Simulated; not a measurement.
System: C7H15 (charge 0, doublet). It need not be the lowest isomer of its formula. SMILES: [CH2]C(C)(C)CCC
Coordinates optimised at B3LYP-D3(BJ)/def2-TZVP:
```
C
H 1 1.0955
H 1 1.0958 2 106.08
C 1 1.5266 2 109.19 3 -117.08
H 4 1.0929 1 109.84 2 -59.76
H 4 1.0939 5 106.23 1 118.09
C 4 1.5262 5 109.20 6 118.27
H 7 1.0916 4 111.48 5 -57.36
H 7 1.0928 8 107.76 4 122.15
H 7 1.0930 8 107.70 9 115.69
C 1 1.5455 2 108.44 3 115.76
C 11 1.4940 1 110.40 2 -174.08
H 12 1.0820 11 121.00 1 -150.89
H 12 1.0828 13 117.82 11 169.50
C 11 1.5360 12 110.26 13 -27.73
H 15 1.0899 11 111.63 12 -57.91
H 15 1.0920 16 107.75 11 -121.44
H 15 1.0924 16 108.22 17 -116.43
C 11 1.5479 12 108.74 13 91.06
H 19 1.0911 11 110.91 12 -59.64
H 19 1.0913 20 108.14 11 -121.83
H 19 1.0936 20 108.26 21 -117.01
```
Charge 0, spin multiplicity 2.


Wanted: enthalpy of formation at 298 K (from the atomisation energy, B3LYP-D3(BJ)/def2-TZVP harmonic zero-point and thermal terms from the program, and the atoms' enthalpies of formation in the G2/97 table; no spin-orbit terms, and no core term in the frozen-core levels), in eV. Valence correlation only, unless marked. Open shells are spin-unrestricted. Spin-orbit coupling is left out. No relativistic terms. The coupled-cluster limit lacks core correlation, which all-electron functionals hold. Basis-set limits of correlation are two-point, X^-3; Hartree-Fock from the larger set. The bracket is a focal-point correction in the basis named.

| level | program | enthalpy of formation at 298 K (eV) |
|---|---|---|
| HF/6-31G | unnamed code | 23.85 |
| BLYP-D4/def2-TZVPD | unnamed code + dftd4 | 0.76 |
| r2SCAN/def2-TZVPD | unnamed code | 0.03 |
| B97M-V/def2-TZVPD | unnamed code | 0.14 |
| PBE0-D3(BJ)/def2-TZVP | unnamed code + dftd3 | -0.55 |
| PBE0-D4/def2-TZVPD | unnamed code + dftd4 | -0.52 |
| PBE0/def2-TZVP | unnamed code | -0.10 |
| LC-wPBE-D4/def2-TZVPD | unnamed code + dftd4 | -0.33 |
| wB97X-V/def2-TZVPD | unnamed code | 0.14 |
| MP2/cc-pVTZ | unnamed code | 1.33 |
| SCS-MP2/STO-3G | unnamed code | -4.23 |
| CCSD/STO-3G | unnamed code | -4.77 |
| CCSD/cc-pVDZ | unnamed code | 6.62 |
| CCSD(T)/cc-pVTZ | unnamed code | 2.00 |
| RI-MP2/CBS(cc-pVTZ,cc-pVQZ)+[CCSD(T)-MP2]/cc-pVTZ | unnamed code | 0.15 |
